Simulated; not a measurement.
Computed with an electronic-structure code.

A structure relaxed at PBE0-D4/def2-TZVP, charge 0, multiplicity 1:

Cartesian coordinates in Å:
```
C 0.168 -0.439 -1.576
C -0.837 -0.372 -0.479
C -0.668 0.057 0.767
C 0.597 0.573 1.343
F 0.958 -0.178 2.422
F 0.416 1.844 1.802
H -0.169 0.153 -2.432
H 0.269 -1.469 -1.931
H 1.156 -0.083 -1.287
H -1.832 -0.721 -0.746
H -1.500 0.048 1.465
H 1.442 0.588 0.652
```

(1) Give its formula and SMILES.

(2) Point group (tolerance 0.08 Å, 0.16 Å for H)?

(3) Summarise the bond lengths by kind.

## Answers

(1) C4H6F2, `C/C=C\C(F)F`.

(2) Cs.

(3) 3 × C–C 1.328 to 1.489 Å; 6 × C–H 1.086 to 1.094 Å; 2 × C–F 1.363 to 1.364 Å.

Wall time of a run on this molecule (12 atoms): PBE0-D4/def2-TZVP relaxation, 2 min. It ran on 4 threads of Intel Xeon Platinum 8259CL. The host was shared, so the time is rough. The program was a development build.
